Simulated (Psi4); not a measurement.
# C6H12 (3-methyl-1-pentene): M06-L/6-31G(d) (spherical functions)

Aim: the vertical singlet–triplet gap of C6H12 (3-methyl-1-pentene) at M06-L/6-31G* (spherical functions), from 2 runs. Input form: a Python script.

Program for the calculation: Psi4 1.11.

**1. The structure to begin with**

C6H12: 18 atoms, total charge 0, spin state singlet. SMILES: `C=CC(C)CC`. The shape is that of a PBE0-D4/def2-TZVP optimisation. This is one conformer, not always the lowest.

Some bond lengths: C1–C2 1.325 Å, C2–C3 1.495 Å, C3–C4 1.526 Å, C3–C5 1.531 Å, C5–C6 1.518 Å, C1–H7 1.086 Å, C1–H8 1.084 Å, C2–H9 1.091 Å, C3–H10 1.098 Å, C4–H11 1.092 Å, C4–H12 1.094 Å, C4–H13 1.093 Å, C5–H14 1.096 Å, C5–H15 1.097 Å, C6–H16 1.094 Å, C6–H17 1.092 Å. Some angles: C1–C2–C3 125.7°, C2–C3–C4 110.3°, C2–C3–C5 111.2°, C4–C3–C5 110.6°, C3–C5–C6 113.9°, C1–C2–H9 119.0°, C3–C2–H9 115.3°, C2–C1–H7 121.3°, C2–C1–H8 121.7°, C2–C3–H10 108.0°.

**2. Energy and gradient at M06-L/6-31G(d) (spherical functions)**

File job.py:

```python
import psi4

psi4.set_memory('2200 MB')
psi4.set_num_threads(1)
psi4.set_output_file('psi4.out', False)

mol = psi4.geometry("""
0 1
C     -1.315800     1.817470    -0.694280
C     -0.840960     0.980370     0.216650
C     -0.391010    -0.422800    -0.038270
C     -1.240690    -1.404020     0.763640
C      1.092980    -0.596620     0.296430
C      2.020100     0.230750    -0.575050
H     -1.407880     1.524930    -1.736020
H     -1.631100     2.821870    -0.435860
H     -0.763320     1.313470     1.252510
H     -0.526320    -0.633760    -1.106880
H     -2.298220    -1.313410     0.507490
H     -1.139200    -1.216750     1.837070
H     -0.927980    -2.434320     0.574710
H      1.345170    -1.658490     0.200800
H      1.246470    -0.342550     1.352600
H      1.905100    -0.034220    -1.630080
H      3.066080     0.070280    -0.304280
H      1.806590     1.297830    -0.481200
units angstrom
symmetry c1
no_reorient
no_com
""")

psi4.set_options({
    'basis': '6-31G*',
    'puream': True,
    'e_convergence': 1e-09,
    'd_convergence': 1e-08,
    'scf_type': 'pk',
    'dft_radial_points': 99,
    'dft_spherical_points': 590,
})

energy_value = psi4.gradient("M06-L")
print('gradient / Eh bohr^-1')
print(energy_value.np.round(6))
```

Run with:

```console
python job.py
```

psi4.out:

```text
[...]
  Running in c1 symmetry.
[...]
  Nuclear repulsion =  240.732335632275209
[...]
  Multiplicity = 1
[...]
  Nalpha       = 24
  Nbeta        = 24
[...]
    Number of basis functions: 108
[...]
   @RKS iter   1:  -235.27434323479869   -3.43764e-01   8.82021e-03 ADIIS/DIIS
[...]
   @RKS iter  13:  -235.79568852727584   -2.27374e-12   3.63422e-09 DIIS
[...]
  @RKS Final Energy:  -235.79568852727584
   => Energetics <=
    Nuclear Repulsion Energy =            240.7323356322752090
    One-Electron Energy =                -792.3603979403145559
    Two-Electron Energy =                 352.9062971725066404
    DFT Exchange-Correlation Energy =     -37.0739233917431150
    Empirical Dispersion Energy =           0.0000000000000000
    VV10 Nonlocal Energy =                  0.0000000000000000
    Total Energy =                       -235.7956885272758427
[...]
 Multipole Moments:
 ------------------------------------------------------------------------------------
     Multipole            Electronic (a.u.)      Nuclear  (a.u.)        Total (a.u.)
 ------------------------------------------------------------------------------------
 L = 1.  Multiply by 2.5417464519 to convert [e a0] to [Debye]
 Dipole X            :          6.4226037           -6.3813973            0.0412064
 Dipole Y            :         -5.8198770            5.7178955           -0.1019815
 Dipole Z            :          0.3408131           -0.2918115            0.0490016
 Magnitude           :                                                    0.1204132
[...]
  -Total Gradient:
     Atom            X                  Y                   Z
    ------   -----------------  -----------------  -----------------
       1        0.001495140799    -0.003447332210     0.002412700474
       2       -0.001919126192     0.004064108553    -0.001884693152
       3        0.000054152121    -0.000285759207    -0.002782847540
       4       -0.001525601808    -0.001414756816     0.001959493102
       5        0.000016596193    -0.001316756458     0.002693689904
       6        0.001459944297     0.001997240526    -0.002191268110
       7        0.000453074107     0.000233130430     0.002993037918
       8        0.001030468915    -0.002711515486     0.000378003144
       9       -0.000428004970    -0.000612270549    -0.003466857086
      10        0.000369677007     0.000702603045     0.003390121647
      11        0.002595268758     0.000205027515     0.000117353360
      12       -0.000035599420    -0.000125510627    -0.002666675145
[...]
```

The script printed:

```text
gradient / Eh bohr^-1
[[ 1.495e-03 -3.447e-03  2.413e-03]
 [-1.919e-03  4.064e-03 -1.885e-03]
 [ 5.400e-05 -2.860e-04 -2.783e-03]
 [-1.526e-03 -1.415e-03  1.959e-03]
 [ 1.700e-05 -1.317e-03  2.694e-03]
 [ 1.460e-03  1.997e-03 -2.191e-03]
 [ 4.530e-04  2.330e-04  2.993e-03]
 [ 1.030e-03 -2.712e-03  3.780e-04]
 [-4.280e-04 -6.120e-04 -3.467e-03]
 [ 3.700e-04  7.030e-04  3.390e-03]
 [ 2.595e-03  2.050e-04  1.170e-04]
 [-3.600e-05 -1.260e-04 -2.667e-03]
 [-3.320e-04  2.637e-03 -4.400e-05]
 [-1.017e-03  2.921e-03 -3.240e-04]
 [-5.680e-04 -2.800e-04 -3.023e-03]
 [ 1.490e-04  2.610e-04  2.548e-03]
 [-2.347e-03 -4.700e-05 -1.090e-04]
 [ 4.910e-04 -2.781e-03 -6.000e-06]]
```

Wall time 2.3 min (1 thread of AMD EPYC 7R32 (Zen 2), shared host); peak memory 1.1 GiB.

**3. The triplet: a single-point energy at UM06-L/6-31G(d) (spherical functions)**

File run.py:

```python
import psi4

psi4.set_memory(2200000000)
psi4.set_num_threads(1)
psi4.set_output_file('run.log', False)

geom = psi4.geometry("""
0 3
C     -2.48650163     3.43452054    -1.31199905
C     -1.58918408     1.85263080     0.40940916
C     -0.73890181    -0.79897621    -0.07231982
C     -2.34456431    -2.65321327     1.44307046
C      2.06543286    -1.12744840     0.56017152
C      3.81743574     0.43605430    -1.08668701
H     -2.66050762     2.88170006    -3.28060235
H     -3.08233228     5.33256146    -0.82365603
H     -1.44246575     2.48209857     2.36690087
H     -0.99460065    -1.19763283    -2.09170005
H     -4.34300637    -2.48198519     0.95901711
H     -2.15277600    -2.29932426     3.47155917
H     -1.75362805    -4.60019810     1.08604450
H      2.54200289    -3.13409188     0.37945701
H      2.35548692    -0.64732568     2.55604356
H      3.60011724    -0.06466643    -3.08040476
H      5.79405148     0.13280995    -0.57500587
H      3.41396032     2.45254326    -0.90933621
units bohr
symmetry c1
""")

options = {'basis': '6-31G*', 'reference': 'uks', 'puream': True, 'e_convergence': 1e-09, 'd_convergence': 1e-08, 'scf_type': 'pk', 'dft_radial_points': 99, 'dft_spherical_points': 590, 'maxiter': 100}
psi4.set_options(options)

result, w = psi4.energy("M06-L", molecule=geom, return_wfn=True)
psi4.oeprop(w, "QUADRUPOLE", "WIBERG_LOWDIN_INDICES", "DIPOLE", title="M06-L")
print('E =', round(result, 9))
for k, v in sorted(psi4.core.scalar_variables().items()):
    print(f'{k:45s} {v:18.10f}')
```

Run with:

```console
python run.py
```

run.log:

```text
[...]
  Running in c1 symmetry.
[...]
  Nuclear repulsion =  240.732335785004068
[...]
  Multiplicity = 3
[...]
  Nalpha       = 25
  Nbeta        = 23
[...]
    Number of basis functions: 108
[...]
   @UKS iter   1:  -235.11901450451785   -1.88435e-01   8.71031e-03 DIIS/ADIIS
[...]
   @UKS iter  14:  -235.63140766112949   -1.56319e-12   8.30462e-09 DIIS
[...]
   @S^2 Observed:                2.011949058E+00
[...]
    Orbital Energies [Eh]
    ---------------------
    Alpha Occupied:
       1A    -10.057434     2A    -10.050113     3A    -10.047823
       4A    -10.043595     5A    -10.041439     6A    -10.039761
       7A     -0.795141     8A     -0.734158     9A     -0.688731
      10A     -0.599407    11A     -0.563328    12A     -0.518581
      13A     -0.429537    14A     -0.426354    15A     -0.400200
      16A     -0.381167    17A     -0.377603    18A     -0.348548
      19A     -0.335606    20A     -0.314002    21A     -0.309249
      22A     -0.293090    23A     -0.286576    24A     -0.276291
      25A     -0.059927
    Alpha Virtual:
[...]
  @UKS Final Energy:  -235.63140766112949
   => Energetics <=
    Nuclear Repulsion Energy =            240.7323357850040679
    One-Electron Energy =                -792.1174059847639910
    Two-Electron Energy =                 352.8984084031365001
    DFT Exchange-Correlation Energy =     -37.1447458645061204
    Empirical Dispersion Energy =           0.0000000000000000
    VV10 Nonlocal Energy =                  0.0000000000000000
    Total Energy =                       -235.6314076611294865
  UHF NO Occupations:
  HONO-2 :   23  A 1.9972542
  HONO-1 :   24  A 1.0000000
[...]
 Multipole Moments:
 ------------------------------------------------------------------------------------
     Multipole            Electronic (a.u.)      Nuclear  (a.u.)        Total (a.u.)
 ------------------------------------------------------------------------------------
 L = 1.  Multiply by 2.5417464519 to convert [e a0] to [Debye]
 Dipole X            :         -1.6049402            1.6262853            0.0213450
 Dipole Y            :          1.4254349           -1.4571433           -0.0317083
 Dipole Z            :         -0.0558028            0.0743413            0.0185385
 Magnitude           :                                                    0.0424818
 L = 2.  Multiply by 1.3450342976 to convert [e a0^2] to [Debye ang]
 Quadrupole XX       :       -347.5797870          317.1640862          -30.4157008
 Quadrupole XY       :         34.1634202          -34.5907612           -0.4273410
[...]
```

On the terminal:

```text
E = -235.631407661
CURRENT ENERGY                                   -235.6314076611
CURRENT REFERENCE ENERGY                         -235.6314076611
DD SOLVATION ENERGY                                 0.0000000000
DFT FUNCTIONAL TOTAL ENERGY                      -235.6314076611
DFT TOTAL ENERGY                                 -235.6314076611
DFT VV10 ENERGY                                     0.0000000000
DFT XC ENERGY                                     -37.1447458645
GRID ELECTRONS ALPHA                               25.0000034611
GRID ELECTRONS BETA                                23.0000045243
GRID ELECTRONS TOTAL                               48.0000079854
NUCLEAR REPULSION ENERGY                          240.7323357850
ONE-ELECTRON ENERGY                              -792.1174059848
PCM POLARIZATION ENERGY                             0.0000000000
PE ENERGY                                           0.0000000000
SCF ITERATION ENERGY                             -235.6314076611
SCF ITERATIONS                                     14.0000000000
SCF TOTAL ENERGY                                 -235.6314076611
TWO-ELECTRON ENERGY                               352.8984084031
XC GRID RADIAL POINTS                              99.0000000000
XC GRID SPHERICAL POINTS                          590.0000000000
XC GRID TOTAL POINTS                           970503.0000000000
```

Wall time 3.5 min (1 thread of AMD EPYC 7R32 (Zen 2), shared host); peak memory 1.1 GiB.

**4. What came out**

At M06-L/6-31G* (spherical functions):

| quantity | value |
| --- | --- |
| singlet: total energy | -235.79569 Eh |
| singlet: dipole moment | 0.31 D |
| singlet: HOMO energy | -6.18 eV |
| singlet: LUMO energy | 0.03 eV |
| singlet: HOMO–LUMO gap | 6.21 eV |
| singlet: largest force on an atom | 0.251 eV/Å |
| triplet: total energy | -235.63141 Eh |
| triplet: dipole moment | 0.11 D |
| triplet: HOMO energy (highest over α and β) | -1.63 eV |
| triplet: ⟨S²⟩ | 2.012 |
| vertical energy of the triplet above the singlet | 4.470 eV |

What this shows: At this shape the triplet lies 4.47 eV (103 kcal/mol) above the singlet. The largest force (singlet) is 0.25 eV/Å: the shape isn't a stationary point for this species at this level.
